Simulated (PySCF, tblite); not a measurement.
**C₃H₆O₂, a complex of two parts: NMR shifts, interaction energy, spin-spin couplings and core binding energies**

What NMR shifts, interaction energy, spin-spin couplings and core binding energies should one expect for `O=CO` with `C=C`?

Programs: tblite 0.8.0 and PySCF 2.14.0. All values are calculated, for the isolated system unless a continuum is named. Atoms count from 0, parts from 1.

### Step 1. The system as given

11 atoms, charge 0, multiplicity 1; geometry: rigid parts in contact. Parts: 1 = atoms 0–4, `O=CO`, charge 0; 2 = atoms 5–10, `C=C`, charge 0.

### Step 2. Bringing the parts together with GFN2-xTB

What the job is given:

```
{"job": {"kind": "dock", "xc": "GFN2-xTB", "basis": "xTB"}, "charge": 0, "multiplicity": 1, "parts": [{"atoms": "0-4", "charge": 0, "multiplicity": 1}, {"atoms": "5-10", "charge": 0, "multiplicity": 1}]}
O      0.781265    -0.512083     0.180432
C     -0.420757     0.009923     0.004955
O     -0.648195     1.104469    -0.410806
H      1.474612     0.119770    -0.076767
H     -1.186925    -0.722078     0.302186
C      2.030890     1.828764     1.677625
C      3.306233     2.138244     1.575501
H      1.615919     1.406016     2.578020
H      1.338903     1.983129     0.865883
H      3.998034     1.983768     2.387369
H      3.720999     2.561150     0.675087
```

Method: GFN2-xTB search for minima from random contacts, gas phase.

Command:

```bash
$ OMP_NUM_THREADS=1 python cluster_run.py task.json out
```

The driver reads the jobs from task.json and runs them one after another.

The program printed:

```text
step      E/eV     max force
  0    -477.72094    0.222
  1    -477.72199    0.181
  2    -477.72354    0.181
  3    -477.72773    0.202
  4    -477.73001    0.160
  5    -477.73113    0.171
  6    -477.73276    0.174
  7    -477.73474    0.208
  8    -477.73702    0.148
  9    -477.73891    0.119
 10    -477.74074    0.128
 11    -477.74331    0.183
 12    -477.74658    0.197
 13    -477.75008    0.166
 14    -477.75324    0.170
 15    -477.75562    0.123
 16    -477.75686    0.085
 17    -477.75734    0.047
 18    -477.75753    0.032
 19    -477.75764    0.034
 20    -477.75774    0.031
 21    -477.75782    0.029
 22    -477.75792    0.032
 23    -477.75806    0.041
 24    -477.75832    0.058
 25    -477.75877    0.091
 26    -477.75944    0.117
 27    -477.76029    0.130
 28    -477.76157    0.122
 29    -477.76396    0.223
 30    -477.76710    0.282
 31    -477.76689    0.510
 32    -477.77424    0.217
 33    -477.77707    0.382
 34    -477.78192    0.212
 35    -477.78517    0.153
 36    -477.78716    0.132
 37    -477.78999    0.127
 38    -477.79215    0.165
 39    -477.79413    0.160
 40    -477.79677    0.201
 41    -477.79664    0.297
 42    -477.79856    0.071
 43    -477.79909    0.120
 44    -477.79985    0.090
 45    -477.80063    0.067
 46    -477.80112    0.056
 47    -477.80160    0.061
 48    -477.80200    0.062
 49    -477.80249    0.072
 50    -477.80307    0.071
 51    -477.80347    0.070
 52    -477.80378    0.067
 53    -477.80402    0.060
 54    -477.80438    0.054
 55    -477.80484    0.060
 56    -477.80569    0.078
 57    -477.80678    0.098
 58    -477.80784    0.117
 59    -477.80915    0.109
 60    -477.81060    0.111
 61    -477.81101    0.208
 62    -477.81281    0.174
 63    -477.81400    0.170
 64    -477.81571    0.097
 65    -477.81686    0.083
 66    -477.81768    0.125
 67    -477.81847    0.102
 68    -477.81920    0.086
 69    -477.81979    0.063
 70    -477.82024    0.062
 71    -477.82053    0.047
 72    -477.82069    0.029
 73    -477.82077    0.021
 74    -477.82082    0.020
 75    -477.82088    0.025
 76    -477.82100    0.029
 77    -477.82122    0.035
 78    -477.82155    0.040
 79    -477.82187    0.050
 80    -477.82207    0.045
 81    -477.82225    0.055
 82    -477.82242    0.060
 83    -477.82275    0.076
 84    -477.82356    0.134
 85    -477.82468    0.167
 86    -477.82578    0.106
 87    -477.82423    0.500
 88    -477.82706    0.079
 89    -477.82747    0.055
 90    -477.82782    0.127
 91    -477.82808    0.059
 92    -477.82817    0.029
 93    -477.82828    0.014

distinct minima (kcal/mol above the one taken): 0.00 2.05 2.43 2.74
by PBE0-D3(BJ)/def2-SVP single points: 0.00 3.11 4.06 4.35
binding energy -3.513 kcal/mol
```

The steps of the relaxation:

| step | energy from step 0 (eV) | largest force (eV/Å) |
| --- | --- | --- |
| 0 | 0.0000 | 0.2221 |
| 3 | -0.0068 | 0.2021 |
| 6 | -0.0118 | 0.1738 |
| 9 | -0.0180 | 0.1180 |
| 12 | -0.0256 | 0.1966 |
| 15 | -0.0347 | 0.1236 |
| 18 | -0.0366 | 0.0320 |
| 21 | -0.0369 | 0.0292 |
| 24 | -0.0374 | 0.0586 |
| 27 | -0.0394 | 0.1299 |
| 30 | -0.0462 | 0.2820 |
| 33 | -0.0561 | 0.3820 |
| 36 | -0.0662 | 0.1316 |
| 39 | -0.0732 | 0.1601 |
| 42 | -0.0776 | 0.0716 |
| 45 | -0.0797 | 0.0675 |
| 48 | -0.0811 | 0.0617 |
| 51 | -0.0825 | 0.0697 |
| 54 | -0.0834 | 0.0537 |
| 57 | -0.0858 | 0.0981 |
| 60 | -0.0897 | 0.1114 |
| 63 | -0.0931 | 0.1696 |
| 66 | -0.0967 | 0.1250 |
| 69 | -0.0989 | 0.0627 |
| 72 | -0.0998 | 0.0285 |
| 75 | -0.0999 | 0.0251 |
| 78 | -0.1006 | 0.0403 |
| 81 | -0.1013 | 0.0551 |
| 84 | -0.1026 | 0.1340 |
| 87 | -0.1033 | 0.4998 |
| 90 | -0.1069 | 0.1263 |
| 93 | -0.1073 | 0.0145 |

Distances of close pairs at the start and the end, largest changes first:

| bond | before (Å) | after (Å) | change (Å) |
| --- | --- | --- | --- |
| O0–H3 | 0.973 | 0.986 | +0.014 |
| O0–C1 | 1.322 | 1.317 | -0.005 |
| C5–C6 | 1.316 | 1.321 | +0.005 |
| C1–O2 | 1.193 | 1.195 | +0.002 |
| C1–H4 | 1.101 | 1.102 | +0.001 |
| C5–H7 | 1.078 | 1.079 | +0.001 |
| C6–H9 | 1.078 | 1.079 | +0.001 |
| C6–H10 | 1.078 | 1.078 | +0.001 |

Contacts between the parts in the structure taken on (a selection, picked against the atoms' radii; other short pairs can be missing):

| atoms | distance (Å) | kind (by distance and angle) | angle (°) |
| --- | --- | --- | --- |
| H3···C5 | 2.20 | inside the van der Waals sum | – |

Minima and a leading contact of each: 0.00 kcal/mol, H3···C5 2.20 Å (inside the van der Waals sum); 2.05 kcal/mol, H10···O2 2.44 Å (weak hydrogen bond); 2.43 kcal/mol, H4···C6 2.79 Å (inside the van der Waals sum); 2.74 kcal/mol, O0···H10 2.58 Å (inside the van der Waals sum).

### Step 3. Relaxing the molecule at PBE0-D3(BJ)/def2-SVPD

What the job is given:

```
{"job": {"xc": "PBE0", "basis": "def2-SVPD", "d3": "d3bj", "grid": 2, "kind": "geom", "shake": 0.01}, "charge": 0, "multiplicity": 1, "parts": [{"atoms": "0-4", "charge": 0, "multiplicity": 1}, {"atoms": "5-10", "charge": 0, "multiplicity": 1}]}
O      1.027554    -0.475430     0.345721
C     -0.158219    -0.032395    -0.119856
O     -0.576215     1.093568    -0.084680
H      1.555308     0.293329     0.736259
H     -0.714009    -0.878007    -0.564858
C      1.911903     2.147091     1.864237
C      3.056465     1.803549     1.273342
H      1.706173     1.844696     2.872123
H      1.163337     2.743550     1.392109
H      3.799628     1.212513     1.777218
H      3.271740     2.120108     0.278169
```

The program printed:

```text
step   0  E = -267.87120974  max force = 0.024592
step   1  E = -267.87415202  max force = 0.009153
step   2  E = -267.87429190  max force = 0.003346
step   3  E = -267.87407811  max force = 0.006306
step   4  E = -267.87431530  max force = 0.002986
step   5  E = -267.87436338  max force = 0.000416
step   6  E = -267.87437354  max force = 0.000788
step   7  E = -267.87438671  max force = 0.000340
optimisation converged
```

It took 2 min on 1 thread of Intel Xeon Platinum 8259CL at 2.50GHz, shared host; peak memory 0.71 GiB.

Along the way: (the energy doesn't fall at every step)

| step | energy from step 0 (eV) | largest force component (eV/Å) |
| --- | --- | --- |
| 0 | 0.0000 | 1.2646 |
| 1 | -0.0801 | 0.4707 |
| 2 | -0.0839 | 0.1721 |
| 3 | -0.0781 | 0.3243 |
| 4 | -0.0845 | 0.1535 |
| 5 | -0.0858 | 0.0214 |
| 6 | -0.0861 | 0.0405 |
| 7 | -0.0864 | 0.0175 |

Close pairs (by a distance rule), those that changed most:

| bond | before (Å) | after (Å) | change (Å) |
| --- | --- | --- | --- |
| O0–H3 | 1.011 | 0.979 | -0.032 |
| C6–H10 | 1.066 | 1.093 | +0.026 |
| C5–H8 | 1.067 | 1.092 | +0.025 |
| O0–C1 | 1.349 | 1.327 | -0.022 |
| C5–H7 | 1.072 | 1.093 | +0.021 |
| C6–H9 | 1.075 | 1.093 | +0.018 |
| C1–H4 | 1.105 | 1.108 | +0.002 |
| C5–C6 | 1.333 | 1.335 | +0.002 |

The next job starts from the end point, and lists it.

| at the end point | value |
| --- | --- |
| point group (found at 0.08 Å tolerance) | C1 |
| rotational constants (GHz, main isotopes) | 8.919, 2.209, 1.898 |
| dipole moment (D) | 1.78 |

Contacts at the end point (a selection, picked against the atoms' radii; other short pairs can be missing):

| atoms | distance (Å) | kind (by distance and angle) | angle (°) |
| --- | --- | --- | --- |
| H3···C5 | 2.28 | inside the van der Waals sum | – |

Against the parts relaxed at this level the binding energy is -5.46 kcal/mol, without counterpoise.

### Step 4. Nuclear shieldings: PBE0/pcSseg-2

What the job is given:

```
{"job": {"kind": "nmr", "xc": "PBE0", "basis": "pcSseg-2"}, "charge": 0, "multiplicity": 1, "parts": [{"atoms": "0-4", "charge": 0, "multiplicity": 1}, {"atoms": "5-10", "charge": 0, "multiplicity": 1}]}
O      0.928828    -0.477357     0.327388
C     -0.221140    -0.034197    -0.164144
O     -0.612037     1.099854    -0.112738
H      1.412807     0.269632     0.735599
H     -0.781088    -0.864285    -0.637827
C      1.991749     2.138264     1.910174
C      3.138673     1.818633     1.306729
H      1.785113     1.830212     2.938003
H      1.217258     2.715093     1.400074
H      3.913388     1.239874     1.815205
H      3.351353     2.137647     0.283456
```

With the program's defaults for keys left out, this is: GIAO PBE0/pcSseg-2 NMR shielding, non-relativistic, gas phase.

The program printed:

```text
coarse grid: 9152 points
cycle   1  E = -268.0097998955  dE =  5.171e-01  |g| = 9.149e-01  |ddm| = 2.098e+00
cycle   2  E = -267.6838825532  dE =  3.259e-01  |g| = 1.610e+00  |ddm| = 1.288e+00
cycle   3  E = -268.1496865206  dE = -4.658e-01  |g| = 2.853e-01  |ddm| = 9.608e-01
cycle   4  E = -268.1639295359  dE = -1.424e-02  |g| = 7.952e-02  |ddm| = 1.566e-01
cycle   5  E = -268.1649136528  dE = -9.841e-04  |g| = 2.100e-02  |ddm| = 3.811e-02
cycle   6  E = -268.1650096296  dE = -9.598e-05  |g| = 4.240e-03  |ddm| = 1.330e-02
cycle   7  E = -268.1650133318  dE = -3.702e-06  |g| = 1.037e-03  |ddm| = 2.846e-03
final grid: 88272 points
cycle   8  E = -268.1594847140  dE = -6.953e-05  |g| = 1.008e-02  |ddm| = 3.271e-02
cycle   9  E = -268.1594560994  dE =  2.861e-05  |g| = 1.619e-02  |ddm| = 1.151e-02
cycle  10  E = -268.1595030698  dE = -4.697e-05  |g| = 2.524e-03  |ddm| = 7.684e-03
cycle  11  E = -268.1595042951  dE = -1.225e-06  |g| = 4.576e-04  |ddm| = 1.350e-03
cycle  12  E = -268.1595043234  dE = -2.833e-08  |g| = 1.868e-04  |ddm| = 2.585e-04
cycle  13  E = -268.1595043306  dE = -7.215e-09  |g| = 2.097e-05  |ddm| = 9.930e-05
cycle  14  E = -268.1595043307  dE = -7.134e-11  |g| = 1.020e-05  |ddm| = 1.716e-05
converged SCF energy = -268.1595043307

GIAO shielding tensors (ppm)
atom      isotropic    diamagn.    paramagn.     s11        s22        s33       span
  0 O      102.108     394.429    -292.321    -65.200    162.623    208.900    274.100
  1 C       14.801     252.268    -237.467    -89.782     57.496     76.690    166.472
  2 O     -103.960     398.608    -502.568   -363.259   -215.878    267.257    630.516
  3 H       22.874      36.302     -13.428     15.757     16.863     36.004     20.247
  4 H       23.431      30.502      -7.071     19.837     23.500     26.958      7.121
  5 C       40.936     256.417    -215.481    -90.123     42.288    170.643    260.766
  6 C       46.104     255.848    -209.744    -82.079     51.285    169.106    251.185
  7 H       24.958      30.470      -5.512     21.524     25.897     27.454      5.930
  8 H       24.708      32.707      -8.000     21.114     25.996     27.012      5.898
  9 H       25.263      28.907      -3.643     22.060     25.511     28.219      6.159
 10 H       25.133      31.572      -6.439     21.645     25.495     28.258      6.614

== part 1 alone, relaxed ==
coarse grid: 4504 points
cycle   1  E = -189.5065218653  dE =  5.233e-01  |g| = 8.808e-01  |ddm| = 1.500e+00
cycle   2  E = -189.1715124058  dE =  3.350e-01  |g| = 1.605e+00  |ddm| = 1.207e+00
cycle   3  E = -189.6338208861  dE = -4.623e-01  |g| = 2.698e-01  |ddm| = 8.995e-01
cycle   4  E = -189.6461860096  dE = -1.237e-02  |g| = 7.429e-02  |ddm| = 1.379e-01
cycle   5  E = -189.6470921770  dE = -9.062e-04  |g| = 1.256e-02  |ddm| = 3.219e-02
cycle   6  E = -189.6471231392  dE = -3.096e-05  |g| = 3.360e-03  |ddm| = 8.153e-03
cycle   7  E = -189.6471252781  dE = -2.139e-06  |g| = 7.099e-04  |ddm| = 2.076e-03
final grid: 44368 points
cycle   8  E = -189.6404857569  dE = -3.103e-05  |g| = 8.326e-03  |ddm| = 1.701e-02
cycle   9  E = -189.6404594712  dE =  2.629e-05  |g| = 1.475e-02  |ddm| = 8.910e-03
cycle  10  E = -189.6404969463  dE = -3.748e-05  |g| = 1.754e-03  |ddm| = 6.409e-03
cycle  11  E = -189.6404974885  dE = -5.422e-07  |g| = 2.924e-04  |ddm| = 8.200e-04
cycle  12  E = -189.6404975016  dE = -1.315e-08  |g| = 7.048e-05  |ddm| = 1.340e-04
cycle  13  E = -189.6404975026  dE = -1.021e-09  |g| = 1.159e-05  |ddm| = 4.698e-05
cycle  14  E = -189.6404975027  dE = -2.439e-11  |g| = 1.580e-06  |ddm| = 7.267e-06
converged SCF energy = -189.6404975027

GIAO shielding tensors (ppm)
atom      isotropic    diamagn.    paramagn.     s11        s22        s33       span
  0 O      117.692     389.660    -271.968    -48.179    151.978    249.278    297.456
  1 C       16.772     249.117    -232.345    -91.142     62.179     79.278    170.419
  2 O     -110.158     395.588    -505.745   -364.107   -226.651    260.285    624.393
  3 H       25.312      31.076      -5.765     20.695     23.214     32.025     11.330
  4 H       23.400      28.082      -4.682     20.137     23.561     26.504      6.367

== part 2 alone, relaxed ==
coarse grid: 4656 points
cycle   1  E = -78.4920417497  dE = -1.249e-02  |g| = 2.744e-01  |ddm| = 1.469e+00
cycle   2  E = -78.4905490505  dE =  1.493e-03  |g| = 2.862e-01  |ddm| = 3.503e-01
cycle   3  E = -78.5124023410  dE = -2.185e-02  |g| = 5.456e-03  |ddm| = 1.782e-01
cycle   4  E = -78.5124116185  dE = -9.277e-06  |g| = 5.705e-04  |ddm| = 6.234e-03
final grid: 43904 points
cycle   5  E = -78.5133055743  dE = -3.641e-05  |g| = 4.502e-03  |ddm| = 1.807e-02
cycle   6  E = -78.5133051712  dE =  4.031e-07  |g| = 4.688e-03  |ddm| = 5.333e-03
cycle   7  E = -78.5133109236  dE = -5.752e-06  |g| = 8.188e-05  |ddm| = 2.898e-03
cycle   8  E = -78.5133109247  dE = -1.041e-09  |g| = 3.734e-05  |ddm| = 7.897e-05
cycle   9  E = -78.5133109248  dE = -1.072e-10  |g| = 2.903e-05  |ddm| = 3.382e-05
converged SCF energy = -78.5133109248

GIAO shielding tensors (ppm)
atom      isotropic    diamagn.    paramagn.     s11        s22        s33       span
  0 C       49.246     252.441    -203.195    -79.112     59.114    167.736    246.848
  1 C       49.247     252.444    -203.197    -79.108     59.115    167.735    246.843
  2 H       25.493      30.636      -5.143     22.568     25.413     28.496      5.928
  3 H       25.492      30.635      -5.142     22.568     25.413     28.495      5.927
  4 H       25.493      30.640      -5.147     22.569     25.414     28.496      5.927
  5 H       25.493      30.639      -5.146     22.569     25.414     28.497      5.927
```

Wall time 64 s (1 thread of Intel Xeon Platinum 8259CL at 2.50GHz, shared host); peak memory 0.92 GiB.

No reference compound was run at this level, so shieldings alone are listed.

| atoms | environment | σ (ppm) |
| --- | --- | --- |
| C1 | carbon bonded to 2 O, H | 14.8 |
| C5 | carbon bonded to C, 2 H | 40.9 |
| C6 | carbon bonded to C, 2 H | 46.1 |
| H3 | hydrogen on an oxygen bonded to C | 22.87 |
| H4 | hydrogen on a carbon bonded to 2 O | 23.43 |
| H8 | hydrogen on a carbon bonded to C | 24.71 |
| H7 | hydrogen on a carbon bonded to C | 24.96 |
| H10 | hydrogen on a carbon bonded to C | 25.13 |
| H9 | hydrogen on a carbon bonded to C | 25.26 |
| O2 | oxygen bonded to C | -104.0 |
| O0 | oxygen bonded to C, H | 102.1 |

The run also stored atomic charges by several schemes (e):

| atoms | Mulliken | IAO | Hirshfeld | ESP fit |
| --- | --- | --- | --- | --- |
| O0 | -0.31 | -0.49 | -0.18 | -0.59 |
| C1 | 0.41 | 0.42 | 0.17 | 0.59 |
| O2 | -0.41 | -0.47 | -0.27 | -0.54 |
| C5 | -0.16 | -0.30 | -0.08 | -0.31 |
| C6 | -0.15 | -0.31 | -0.08 | -0.33 |

Mayer bond orders: O0–C1 1.16, C1–O2 1.98, C5–C6 1.87.

What binding changes (parts relaxed alone, same level, their own basis):

| atom | σ alone (ppm) | σ in the cluster | shift on binding (ppm) |
| --- | --- | --- | --- |
| O0 | 117.69 | 102.11 | +15.58 |
| C5 | 49.25 | 40.94 | +8.31 |
| O2 | -110.16 | -103.96 | -6.20 |
| C6 | 49.25 | 46.10 | +3.14 |
| C1 | 16.77 | 14.80 | +1.97 |
| H3 | 25.31 | 22.87 | +2.44 |
| H8 | 25.49 | 24.71 | +0.78 |
| H7 | 25.49 | 24.96 | +0.53 |
| H10 | 25.49 | 25.13 | +0.36 |

(Part 1 of 4 ends here.)
